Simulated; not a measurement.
Program: an electronic-structure code.

input.yaml

```yaml
crystal:
  periodic: [false, false, false]
  atoms:
    - { symbol: B, position_ang: [0.0, 0.0, 0.0] }
    - { symbol: Cl, position_ang: [0.0, 0.0, 2.21] }
    - { symbol: H, position_ang: [1.0305, 0.0, -0.595] }
    - { symbol: H, position_ang: [-1.0305, 0.0, -0.595] }
    - { symbol: H, position_ang: [0.0623, -1.4126, 0.4698] }
    - { symbol: H, position_ang: [0.0555, -1.258, 1.3665] }
basis:
  gaussian: { orbitals: def2-SVP }
hamiltonian:
  xc: pbe
neb:
  order_check: false
  images: 7
  f_tol: 0.03
  max_iterations: 8
  final_atoms:
    - { symbol: B, position: [0.0, 0.0, 0.0] }
    - { symbol: Cl, position: [0.0, 0.0, 2.21] }
    - { symbol: H, position: [1.0305, 0.0, -0.595] }
    - { symbol: H, position: [-1.0305, 0.0, -0.595] }
    - { symbol: H, position: [0.0623, -1.4126, 0.4698] }
    - { symbol: H, position: [0.0555, -1.258, 1.3665] }
  initial_path: idpp
```

Run as:

```bash
$ dft run input.yaml --threads 1 --pin off --max-ram 2048MiB --backend cpu --events-out ev --progress --plain --runs-dir out
```

Question: Does this input run?

Answer: The program refused the input.

```
Error: 6 input errors — fix all and re-run
  1. invalid value for `neb.final_atoms`: atom 0 takes position alone, and under basis.gaussian position_ang alone
  2. invalid value for `neb.final_atoms`: atom 1 takes position alone, and under basis.gaussian position_ang alone
  3. invalid value for `neb.final_atoms`: atom 2 takes position alone, and under basis.gaussian position_ang alone
  4. invalid value for `neb.final_atoms`: atom 3 takes position alone, and under basis.gaussian position_ang alone
  5. invalid value for `neb.final_atoms`: atom 4 takes position alone, and under basis.gaussian position_ang alone
  6. invalid value for `neb.final_atoms`: atom 5 takes position alone, and under basis.gaussian position_ang alone
```

Run time: the PBE/def2-SVP path search behind this (6 atoms in its input) lasted 0.02 s of wall time on one thread of Arm Neoverse V2. The host was shared, so the time is rough. The program was a development build.
